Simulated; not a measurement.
Compare A (`N=CNCS`) with its isomer B (`NC/N=C/S`).

Gas-phase electronic energies from the program, PBE0-D4/def2-TZVP geometries. CCSD(T)/CBS adds triple-zeta CCSD(T) − MP2 to the extrapolated MP2 energy (def2 sets, frozen cores). DFT in def2-TZVPP. B3LYP here is the variant with VWN-RPA as its local correlation; programs differ in this. Each species was taken in one conformer, which may not be the lowest.

**Question.** Which isomer does CCSD(T)/CBS put lower? Give the gap. (An estimate is asked.)

**Answer.** The calculation gave: A, by 39.2 kJ/mol.

**Question.** Give E(B) − E(A) in kJ/mol with B3LYP-D4, MP2/def2-TZVPP, HF/def2-TZVPP, CCSD(T)/def2-TZVPP, PBE-D4, r2SCAN-D4, ωB97M-V. (Estimate.)

**Answer.** The calculation gave: B3LYP-D4 41.5, MP2/def2-TZVPP 40.2, HF/def2-TZVPP 37.0, CCSD(T)/def2-TZVPP 37.4, PBE-D4 40.6, r2SCAN-D4 42.3, ωB97M-V 42.8. None reverses the order clearly.

Largest T1 diagnostic: 0.013.

The D4 term adds +4.9 kJ/mol with B3LYP and +2.5 kJ/mol with PBE0; it sums over pairs of atoms, weighted by their polarisabilities, and B3LYP, whose exchange is more repulsive, gets the larger term.

Wall times of runs on species here (11 atoms): PBE-D4/def2-TZVPP single point (2 runs), 1.8 to 2 s each; PBE0-D4/def2-TZVP vibrational analysis, 2.1 min. They ran on 4 threads of Arm Neoverse V2 (where recorded). Some hosts were shared with other jobs. The program was a development build.
